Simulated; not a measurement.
H₂O₂, charge -1, doublet, at the geometry of the source list (a state made from the parent by changing its charge; the spin is typed, not shown lowest) (a gas-phase anion, which may not be bound at this level); HF/aug-cc-pVDZ.

Here is a job for the program.
Input:
```yaml
crystal:
  periodic: [false, false, false]
  atoms:
    - {symbol: O, position_ang: [-0.63540000, 0.00540000, 0.31800000]}
    - {symbol: O, position_ang: [0.63520000, 0.01270000, -0.31820000]}
    - {symbol: H, position_ang: [-1.23890000, -0.02600000, -0.43600000]}
    - {symbol: H, position_ang: [1.23910000, 0.00790000, 0.43620000]}
basis:
  gaussian:
    orbitals: aug-cc-pVDZ
    symmetry_tolerance_ang: 0.01
hamiltonian:
  xc: hf
total_charge: -1
magnetization: {spin_polarized: true, initial_magnetization: 1}
```

The log (banner, timings and long lists left out):

```
Functional definition: HF
536 factors; their error is unknown
mean field evaluation 1: about -4099.1302 eV, gradient 2.6e1 eV
mean field evaluation 2: about -4101.6027 eV, gradient 1.4e1 eV
mean field evaluation 4: about -4102.2871 eV, gradient 5.5e-1 eV
mean field evaluation 8: about -4102.3832 eV, gradient 1.8e-1 eV
mean field evaluation 16: about -4102.3846 eV, gradient 1.2e-1 eV
mean field evaluation 32: about -4102.2922 eV, gradient 4.9e-4 eV
mean field evaluation 64: about -4102.3194 eV, gradient 3.2e-1 eV
mean field evaluation 96: about -4092.8563 eV, gradient 8.5e0 eV
mean field evaluation 128: about -4095.4913 eV, gradient 6.6e0 eV
mean field evaluation 160: about -4091.4742 eV, gradient 1.9e1 eV
mean field evaluation 192: about -4102.3835 eV, gradient 8.4e-4 eV
mean field -4102.38478467 eV, -150.7598601404 hartree, gradient 3.1e-6 eV, S^2 0.750216; 6 other end points of the search recorded, 0 dependent functions left out
reference -4102.38478467 eV, -150.7598601404 hartree; 10, 9 occupied and 54, 55 virtual orbitals, 536 factors
Total energy: -4102.38478467 eV, -150.7598601404 hartree
```
